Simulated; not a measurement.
Molecule: sum formula Si$_{2}$N$_{2}$H$_{7}$ (charge 0, doublet). It need not be the lowest isomer of its formula. 
Coordinates optimised at B3LYP-D3(BJ)/def2-TZVP:
```xyz
11

N      2.0955     0.3472     0.2764
Si     0.9547    -0.6717    -0.5318
Si    -1.1854    -0.2805     0.3297
N     -1.5295     1.3759    -0.0542
H      1.9019     1.3280     0.4059
H      3.0842     0.1527     0.2814
H      1.4493    -2.0686    -0.3628
H     -2.1118    -1.2913    -0.2593
H     -1.3107    -0.3812     1.8073
H     -2.2894     1.8474     0.4131
H     -1.4562     1.6829    -1.0125
```
Charge 0, spin multiplicity 2.


Wanted: enthalpy of formation at 298 K (from the atomisation energy, B3LYP-D3(BJ)/def2-TZVP harmonic zero-point and thermal terms from the program, and the atoms' enthalpies of formation in the G2/97 table, which holds older values for B and Si; no spin-orbit terms, and no core term in the frozen-core levels), in kcal/mol. Valence correlation only, unless marked. Open shells are spin-unrestricted. Spin-orbit coupling is left out. Non-relativistic. The coupled-cluster limit lacks core correlation, which all-electron functionals hold. CBS marks a two-point X^-3 extrapolation of the correlation energy; Hartree-Fock from the larger set.

```json
[
 {"level": "HF/cc-pV(D+d)Z", "program": "unnamed code", "enthalpy of formation at 298 K (kcal/mol)": "287.6"},
 {"level": "PBE-D4/def2-TZVPD", "program": "unnamed code + dftd4", "enthalpy of formation at 298 K (kcal/mol)": "4.4"}
]
```

What does CCSD(T)/CBS(cc-pV(T+d)Z,cc-pV(Q+d)Z) give?

12.9 kcal/mol, so PBE-D4/def2-TZVPD differs from it by -8.5 kcal/mol.
